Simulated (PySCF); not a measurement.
Identify the unknown among the candidates.

All candidates are C4H7S (charge -1).

- Rotational structure: rotational constants A, B, C: 10.130, 1.790, 1.714 GHz [PBE0-D3(BJ)/def2-SVP]
- 1H NMR: chemical shifts (computed TMS as zero) by class: 5.74 (1 H), 3.88 (1 H), 3.08 (2 H), 1.51 (3 H) ppm [GIAO PBE0/pcSseg-1]
- 13C NMR: chemical shifts (computed TMS as zero) by class: 153.0 (1 C), 103.4 (1 C), 34.5 (1 C), 15.1 (1 C) ppm [GIAO PBE0/pcSseg-1]
- NMR, other nuclei: isotropic shieldings of nuclei other than C and H, by class: 608 (1 S) ppm [GIAO PBE0/pcSseg-1]

Electronic properties: PySCF, gas phase, density fitting. Levels stand in brackets. Geometry: PBE0-D3(BJ)/def2-SVP, one conformer, isolated ion. The geometry's basis has no diffuse functions, a weakness for an anion. The HOMO energy is positive, so at this level the finite basis confines the outermost electrons. No diffuse functions stand in pcSseg-1, which bears on an anion's orbital energies. NMR classes are plain means over equivalent atoms (diastereotopic ones count apart unless rotation or inversion swaps them), as if these changed places fast.

**Question.** Which candidate is it?
A. `C=C[C@H](C)[S-]`
B. `C=C(C)C[S-]`
C. `C/C=C(\C)[S-]`
D. `C/C=C/C[S-]`
E. `C/C=C\C[S-]`

**Answer.** E. It is `C/C=C\C[S-]`. Numbering: `[CH3:1]/[CH:2]=[CH:3]\[CH2:4][S-:5]`. 4 carbons fall into 4 classes; from least to most shielded: alkene CH carbon [C3] (153.0 ppm), alkene CH carbon [C2] (103.4 ppm), sp3 carbon bound to sulfur [C4] (34.5 ppm), allylic carbon [C1] (15.1 ppm). Hydrogen classes from least to most shielded: 1 H on an alkene CH carbon, C3 (5.74 ppm), 1 H on an alkene CH carbon, C2 (3.88 ppm), 2 H on an sp3 carbon bound to sulfur, C4 (3.08 ppm, a mean of values up to 0.7 ppm apart in this geometry), 3 H on an allylic carbon, C1 (1.51 ppm, a mean of values up to 1.3 ppm apart in this geometry). The other shieldings belong to: 608 ppm, thiolate sulfur [S5]. The optimised geometry has point group C1 and is an asymmetric top.

The others, at the same levels:
- `C=C[C@H](C)[S-]` fails: its computed 13C shifts are 164.6 (1 C), 91.9 (1 C), 48.6 (1 C), 34.9 (1 C) ppm, 1H shifts are 5.67 (1 H), 3.97 (1 H), 3.50 (1 H), 3.05 (1 H), 0.97 (3 H) ppm and rotational constant A is 5.580 GHz (against 10.130 GHz).
- `C/C=C(\C)[S-]` fails: its computed 13C shifts are 173.5 (1 C), 99.3 (1 C), 32.7 (1 C), 18.1 (1 C) ppm, 1H shifts are 4.75 (1 H), 1.70 (3 H), 1.40 (3 H) ppm and rotational constant A is 8.077 GHz (against 10.130 GHz).
- `C=C(C)C[S-]` fails: its computed 13C shifts are 173.6 (1 C), 97.4 (1 C), 48.8 (1 C), 25.0 (1 C) ppm, 1H shifts are 4.36 (1 H), 3.79 (1 H), 3.26 (2 H), 2.23 (3 H) ppm and rotational constant A is 7.244 GHz (against 10.130 GHz).
- `C/C=C/C[S-]` fails: its computed 13C shifts are 154.4 (1 C), 103.1 (1 C), 42.6 (1 C), 21.9 (1 C) ppm, rotational constant A is 13.397 GHz (against 10.130 GHz) and smallest rotational constant is 1.477 GHz (against 1.714 GHz).

Each candidate is one conformer, not necessarily the lowest. Dipoles, sizes and rotational constants follow the conformer. The torsions of the flexible species, by atom-mapped SMILES:
- `[CH3:1]/[CH:2]=[CH:3]\[CH2:4][S-:5]`: C2–C3–C4–S5 -115°
- `[CH2:1]=[CH:2][C@H:3]([CH3:4])[S-:5]`: C1–C2–C3–C4 -120°
- `[CH2:1]=[C:2]([CH3:3])[CH2:4][S-:5]`: C1–C2–C4–S5 -120°
- `[CH3:1]/[CH:2]=[CH:3]/[CH2:4][S-:5]`: C2–C3–C4–S5 -118°

Wall-clock times with 12 atoms in the input: PBE0/pcSseg-1 NMR shielding (5 runs), 7.6 to 11 s each; PBE0-D3(BJ)/def2-SVP geometry optimisation (5 runs), 18 to 35 s each. They ran on one thread (processor not recorded). The times give a sense of scale, and aren't a controlled comparison.
